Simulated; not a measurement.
Gas-phase electronic energies from the program, PBE0-D4/def2-TZVP geometries. CCSD(T)/CBS adds triple-zeta CCSD(T) − MP2 to the extrapolated MP2 energy (def2 sets, frozen cores). This one scheme is used for every species. DFT in def2-TZVPP. Each species was taken in one conformer, which may not be the lowest.

`CNCSC` + CH₃OH → `COCSC` + CH₃NH₂  (substitution at a C–N bond)

```
             level  ΔE (kJ/mol)  difference from CCSD(T)/CBS
            PBE-D4          1.2                         -2.8
           ωB97X-V         -0.1                         -4.1
           ωB97M-V          0.5                         -3.5
            B2PLYP          0.7                         -3.3
               PBE          0.6                         -3.4
              PBE0          2.6                         -1.4
     HF/def2-TZVPP          0.6                         -3.4
SCS-MP2/def2-TZVPP          3.0                         -1.0
    MP2/def2-QZVPP          5.8                          1.8
SCS-MP2/def2-QZVPP          4.4                          0.4
       CCSD(T)/CBS          4.0                            0
```

Largest T1 diagnostic among the species: 0.011.

CCSD(T)/CBS has its own doubt, a few kJ/mol and more with outer-core shells, so smaller differences from it don't rank the levels.

Wall times of runs on species here (6 to 14 atoms): PBE-D4/def2-TZVPP single point (4 runs), 1.1 to 4 s each; CCSD(T)/def2-TZVPP single point (4 runs), 6.5 s to 5.2 min each. They ran on 2 to 4 threads of AMD EPYC 7R13 or Arm Neoverse V1 (where recorded). Some hosts were shared with other jobs. The program was a development build.
